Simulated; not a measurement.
We consider rock-salt VC, described by PBE (plane waves, PAW).

Input file:

Input:
```yaml
crystal:
  lattice:
    - [0.0, 2.1048135284, 2.1048135284]
    - [2.1048135284, 0.0, 2.1048135284]
    - [2.1048135284, 2.1048135284, 0.0]
  atoms:
    - { symbol: V, position: [0.0, 0.0, 0.0] }
    - { symbol: C, position: [0.5, 0.5, 0.5] }
basis:
  ecutwfc: 520
  ecutrho_ratio: 4
  xc_grid: 2
kpoints:
  mp_grid: { grid: [22, 22, 22] }
hamiltonian:
  xc: pbe
  dispersion: none
  pseudopotentials: { kind: paw }
scf:
  occupations: { method: fermi_dirac, width: 0.05 }
  convergence: { dr2_threshold: 0.0000000002 }
output:
  forces: true
  stress: true
  eigenvalues: true
```

Q: How many irreducible k-points, plane waves at Γ does the program set up, and what pressure does the run end with?

A: 328 irreducible k-points, 531 plane waves at Γ; P = -11.05 GPa, so the cell is stretched and would shrink at this level.

Excerpt of the program's output:

```
Crystal: 2 atoms, lattice volume = 18.650 Å³
Basis set: ecut = 520 eV, 531 PW (Γ), exchange–correlation on 48×48×48 points (8 copies of the dense FFT grid, shifted against one another)
Bands: 13, of which v1, the nominal top of the filled ones, is band 9 counted from 1 (8 counted from 0)
Symmetry: 48 space group operations
Space group: Fm-3m (ITA 225), of the structure as read, at distance tolerance 2.7e-5 Å
k-points: 328 of 10648
Functional: x = pbe(κ = 0.804, μ = 0.2195149727645171), c = pbe(β = 0.06672455060314922)
SCF iter   1: F=—  HF=-3164.207842 eV  |F-HF|=—  |Δ(HF+E_count)|=         —  Δρ=2.77e-3  dr2=9.80e-4
SCF iter   2: F=—  HF=-3164.207954 eV  |F-HF|=—  |Δ(HF+E_count)|=   1.12e-4  Δρ=1.63e-3  dr2=3.88e-4
  ...
SCF iter   5: F=—  HF=-3164.208037 eV  |F-HF|=—  |Δ(HF+E_count)|=   3.80e-6  Δρ=4.99e-6  dr2=7.60e-10
SCF iter   6: F=-3164.208037 eV  HF=-3164.208037 eV  |F-HF|=5.59e-11  |Δ(HF+E_count)|=   3.19e-9  Δρ=7.54e-7  dr2=2.74e-11
SCF 1 converged in 6 iterations: F = -3164.208037 eV  dr2 = 2.74e-11
SCF converged after 6 iterations
Free energy (F): -3164.208037 eV
Internal energy: -3164.198590 eV  (E = F + TS)
E sigma→0 (E₀):  -3164.203313 eV
Fermi energy:    16.627535 eV
--- Forces (eV/Å), atoms counted from 1 ---
  atom   1  V     -0.00000000     0.00000000     0.00000000
  atom   2  C      0.00000000    -0.00000000     0.00000000
--- Stress (GPa, compression-positive) ---
      -11.046007       0.000000      -0.000000
       -0.000000     -11.046007       0.000000
        0.000000       0.000000     -11.046007
  P = ⅓ Tr σ = -11.0460 GPa (-110.460 kbar)
```

The cell is one volume of an energy–volume scan, off the minimum.

Computing time: around 5 core-seconds (rough).

The program is a first-principles code.
